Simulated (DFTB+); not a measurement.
# DFTB1 run of C3H10NO+ (SMILES C[NH2+]COC)

Aim: the energy change on altering one bond length of C3H10NO+ at DFTB1, from 2 runs. 

The calculation is run with DFTB+ 25.1.

3 further runs of the same task are left out: 3 set aside as unsound or not needed.

**1. The molecule**

C3H10NO+ has 15 atoms, charge +1, and is taken as a singlet. SMILES: `C[NH2+]COC`. The coordinates come from a GFN2-xTB relaxation. This is one conformer, not always the lowest.

Bond lengths: C1–N2 1.474 Å, N2–C3 1.535 Å, C3–O4 1.357 Å, O4–C5 1.427 Å, C1–H6 1.088 Å, C1–H7 1.088 Å, C1–H8 1.088 Å, N2–H9 1.028 Å, N2–H10 1.030 Å, C3–H11 1.099 Å, C3–H12 1.095 Å, C5–H13 1.092 Å, C5–H14 1.087 Å, C5–H15 1.093 Å. Some angles: C1–N2–C3 114.1°, N2–C3–O4 110.2°, C3–O4–C5 117.0°, C1–N2–H9 109.9°, C1–N2–H10 110.4°, C3–N2–H9 108.7°, C3–N2–H10 106.6°, N2–C1–H6 110.4°, N2–C1–H7 110.0°, N2–C1–H8 109.9°.

**2. Energy and gradient at DFTB1**

start.gen

```
15 C
C N O H
   1  1     -1.559350      0.815700      1.278520
   2  2     -0.781160      0.533580      0.058470
   3  1      0.005280     -0.783770      0.107840
   4  3      0.578150     -1.034210     -1.096770
   5  1      1.887640     -0.510620     -1.313790
   6  4     -2.111590      1.747010      1.168630
   7  4     -0.892450      0.901430      2.134250
   8  4     -2.265780      0.008660      1.462490
   9  4     -0.123870      1.302790     -0.122530
  10  4     -1.404820      0.472380     -0.758350
  11  4      0.721850     -0.701870      0.936960
  12  4     -0.726530     -1.572260      0.314050
  13  4      2.565410     -0.814380     -0.513330
  14  4      2.224590     -0.943370     -2.252170
  15  4      1.882620      0.578950     -1.404260
```

dftb_in.hsd

```
# DFTB1 energy and gradient
Geometry = GenFormat {
  <<< "start.gen"
}

Hamiltonian = DFTB {
  SCC = No
  SlaterKosterFiles = Type2FileNames {
    Prefix = "slakos/"
    Separator = ""
    Suffix = ".spl"
    LowerCaseTypeName = Yes
  }
  MaxAngularMomentum {
    C = "p"
    N = "p"
    O = "p"
    H = "s"
  }
  Charge = 1
  Filling = Fermi {
    Temperature [K] = 300
  }
}

Analysis {
  PrintForces = Yes
}

Options {
  WriteResultsTag = Yes
}

ParserOptions {
  ParserVersion = 14
}
```

Started as:

```sh
dftb+ > run.log
```

The log of the run:

```text
|  DFTB+ development version (commit: a23bfb2)

Reading input file 'dftb_in.hsd'
Parser version: 14

--------------------------------------------------------------------------------
Reading SK-files:
./slakos/cc.spl
./slakos/cn.spl
./slakos/co.spl
./slakos/ch.spl
./slakos/nn.spl
./slakos/no.spl
./slakos/nh.spl
./slakos/oo.spl
./slakos/oh.spl
./slakos/hh.spl
Done.

Processed input in HSD format written to 'dftb_pin.hsd'

Starting initialization...
--------------------------------------------------------------------------------
WARNING!
-> Dipole printed for a charged system : origin dependent quantity
OpenMP threads:              1
Chosen random seed:          1142081777
Current stacksize:           unlimited
Mode:                        Static calculation
Self consistent charges:     No
Spin polarisation:           No
Nr. of up electrons:            16.000000
Nr. of down electrons:          16.000000
Periodic boundaries:         No
Electronic solver:           Relatively robust
Electronic temperature:              0.950045E-03 H      0.258520E-01 eV
Included shells:             C:  s, p
                             N:  s, p
                             O:  s, p
                             H:  s
Extra options:
                             Mulliken analysis
                             Force calculation
Force type                   original

--------------------------------------------------------------------------------

***  Geometry step: 0

Total Energy:                      -14.4482534339 H         -393.1570 eV
Extrapolated to 0K:                -14.4482534339 H         -393.1570 eV
Total Mermin free energy:          -14.4482534339 H         -393.1570 eV
Force related energy:              -14.4482534339 H         -393.1570 eV

--------------------------------------------------------------------------------
--------------------------------------------------------------------------------
--------------------------------------------------------------------------------
Missing                                +       0.00 (100.0%)       0.00 (100.0%)
Total                                  =       0.00 (100.0%)       0.00 (100.0%)
--------------------------------------------------------------------------------
```

detailed.out:

```text
Fermi distribution function

 Total charge:     1.00000000

 Atomic gross charges (e)
 Atom           Charge
    1      -0.11590794
    2       0.27247497
    3       0.28861288
    4      -0.48889371
    5       0.06184355
    6       0.08347584
    7       0.08130684
    8       0.08101433
    9       0.20961039
   10       0.20924856
   11       0.05840469
   12       0.05550232
   13       0.06791001
   14       0.06889786
   15       0.06649942

Nr. of electrons (up):     32.00000000
Atom populations (up)
 Atom       Population
    1       4.11590794
    2       4.72752503
    3       3.71138712
    4       6.48889371
    5       3.93815645
    6       0.91652416
    7       0.91869316
    8       0.91898567
    9       0.79038961
   10       0.79075144
   11       0.94159531
   12       0.94449768
   13       0.93208999
   14       0.93110214
   15       0.93350058

[... 57 lines left out ...]
Band energy:                       -14.8369510400 H         -403.7340 eV
[... 5 lines left out ...]
Energy H0:                         -14.8369510400 H         -403.7340 eV
Total Electronic energy:           -14.8369510400 H         -403.7340 eV
Repulsive energy:                    0.3886976061 H           10.5770 eV
Total energy:                      -14.4482534339 H         -393.1570 eV
Extrapolated to 0:                 -14.4482534339 H         -393.1570 eV
Total Mermin free energy:          -14.4482534339 H         -393.1570 eV
Force related energy:              -14.4482534339 H         -393.1570 eV

Non-constrained calculation

Non-SCC calculation

Total Forces
    1      0.013866925422     -0.009490694095     -0.016812281385
    2      0.005250182204     -0.018603072120      0.007618191209
    3     -0.047319188156      0.040531303006      0.061284481017
[... 11 lines of this table left out ...]
   15     -0.002599279228      0.005792205669      0.001302512242

Maximal derivative component:        0.612845E-01 au

Warning: dipole moment is not defined absolutely!
Dipole moment:   -0.93407810    1.28570908    0.65716621 au
Dipole moment:   -2.37418990    3.26794678    1.67035002 Debye
```

Wall time 0.06 s (1 thread of Intel Xeon 6975P-C (Granite Rapids), shared host).

**3. The distorted shape at the same level**

geo.xyz

```xyz
15

C     -1.247499     0.846302     1.686957
N     -0.469309     0.564182     0.466907
C      0.317131    -0.753168     0.516277
O      0.890001    -1.003608    -0.688333
C      2.199491    -0.480018    -0.905353
H     -1.799739     1.777612     1.577067
H     -0.580599     0.932032     2.542687
H     -1.953929     0.039262     1.870927
H      0.187981     1.333392     0.285907
H     -1.404820     0.472380    -0.758350
H      1.033701    -0.671268     1.345397
H     -0.414679    -1.541658     0.722487
H      2.877261    -0.783778    -0.104893
H      2.536441    -0.912768    -1.843733
H      2.194471     0.609552    -0.995823
```

Changes to dftb_in.hsd since step 2:

```diff
@@ -1,4 +1,4 @@
 # DFTB1 energy and gradient
-Geometry = GenFormat {
-  <<< "start.gen"
+Geometry = xyzFormat {
+  <<< "geo.xyz"
 }
@@ -21,3 +21,3 @@
   Filling = Fermi {
-    Temperature [K] = 300
+    Temperature [Kelvin] = 300
   }
```

Started as:

```sh
dftb+ > dftb.out
```

The log of the run:

```text
|  DFTB+ development version (commit: a23bfb2)

Reading input file 'dftb_in.hsd'
Parser version: 14

--------------------------------------------------------------------------------
Reading SK-files:
./slakos/cc.spl
./slakos/cn.spl
./slakos/co.spl
./slakos/ch.spl
./slakos/nn.spl
./slakos/no.spl
./slakos/nh.spl
./slakos/oo.spl
./slakos/oh.spl
./slakos/hh.spl
Done.

Processed input in HSD format written to 'dftb_pin.hsd'

Starting initialization...
--------------------------------------------------------------------------------
WARNING!
-> Dipole printed for a charged system : origin dependent quantity
OpenMP threads:              1
Chosen random seed:          1142081843
Current stacksize:           unlimited
Mode:                        Static calculation
Self consistent charges:     No
Spin polarisation:           No
Nr. of up electrons:            16.000000
Nr. of down electrons:          16.000000
Periodic boundaries:         No
Electronic solver:           Relatively robust
Electronic temperature:              0.950045E-03 H      0.258520E-01 eV
Included shells:             C:  s, p
                             N:  s, p
                             O:  s, p
                             H:  s
Extra options:
                             Mulliken analysis
                             Force calculation
Force type                   original

--------------------------------------------------------------------------------

***  Geometry step: 0

Total Energy:                      -14.3660268008 H         -390.9195 eV
Extrapolated to 0K:                -14.3660268008 H         -390.9195 eV
Total Mermin free energy:          -14.3660268008 H         -390.9195 eV
Force related energy:              -14.3660268008 H         -390.9195 eV

--------------------------------------------------------------------------------
--------------------------------------------------------------------------------
--------------------------------------------------------------------------------
Missing                                +       0.00 (100.0%)       0.00 (100.0%)
Total                                  =       0.00 (100.0%)       0.00 (100.0%)
--------------------------------------------------------------------------------
```

detailed.out:

```text
Fermi distribution function

 Total charge:     1.00000000

 Atomic gross charges (e)
 Atom           Charge
    1      -0.10237281
    2       0.24758838
    3       0.30113043
    4      -0.48814832
    5       0.06192083
    6       0.08486954
    7       0.09368143
    8       0.08221606
    9       0.22580219
   10       0.16487155
   11       0.06866805
   12       0.05643901
   13       0.06794343
   14       0.06890392
   15       0.06648629

Nr. of electrons (up):     32.00000000
Atom populations (up)
 Atom       Population
    1       4.10237281
    2       4.75241162
    3       3.69886957
    4       6.48814832
    5       3.93807917
    6       0.91513046
    7       0.90631857
    8       0.91778394
    9       0.77419781
   10       0.83512845
   11       0.93133195
   12       0.94356099
   13       0.93205657
   14       0.93109608
   15       0.93351371

[... 57 lines left out ...]
Band energy:                       -14.7162074134 H         -400.4484 eV
[... 5 lines left out ...]
Energy H0:                         -14.7162074134 H         -400.4484 eV
Total Electronic energy:           -14.7162074134 H         -400.4484 eV
Repulsive energy:                    0.3501806126 H            9.5289 eV
Total energy:                      -14.3660268008 H         -390.9195 eV
Extrapolated to 0:                 -14.3660268008 H         -390.9195 eV
Total Mermin free energy:          -14.3660268008 H         -390.9195 eV
Force related energy:              -14.3660268008 H         -390.9195 eV

Non-constrained calculation

Non-SCC calculation

Total Forces
    1      0.008509791433     -0.010730319070     -0.028608773593
    2     -0.043206130013     -0.029478996890     -0.042474689682
    3     -0.055175899213      0.041456314359      0.052231941118
[... 11 lines of this table left out ...]
   15     -0.002600705399      0.005795623353      0.001301980952

Maximal derivative component:        0.752693E-01 au

Warning: dipole moment is not defined absolutely!
Dipole moment:   -0.34856148    1.31917979    1.46737150 au
Dipole moment:   -0.88595499    3.35302085    3.72968662 Debye
```

Run time: 0.06 s. Hardware: 1 thread of Intel Xeon 6975P-C (Granite Rapids), shared host.

**4. Outcome**

Level: DFTB1.

| quantity | value |
| --- | --- |
| first shape: total energy | -14.44825 Eh |
| first shape: HOMO energy | -7.29 eV |
| first shape: LUMO energy | 6.37 eV |
| first shape: HOMO–LUMO gap | 13.66 eV |
| first shape: largest force on an atom | 4.494 eV/Å |
| distorted shape: total energy | -14.36603 Eh |
| distorted shape: HOMO energy | -7.30 eV |
| distorted shape: LUMO energy | -2.17 eV |
| distorted shape: HOMO–LUMO gap | 5.13 eV |
| distorted shape: largest force on an atom | 4.875 eV/Å |
| energy change with the N2–H10 bond stretched from 1.030 to 1.544 Å | 2.238 eV |

**Reading.** With the N2–H10 bond stretched from 1.030 to 1.544 Å the energy rises by 2.24 eV (216 kJ/mol). The first shape isn't relaxed at this level, so the change isn't measured from a minimum. The largest force (first shape) is 4.49 eV/Å: the shape isn't a stationary point for this species at this level.
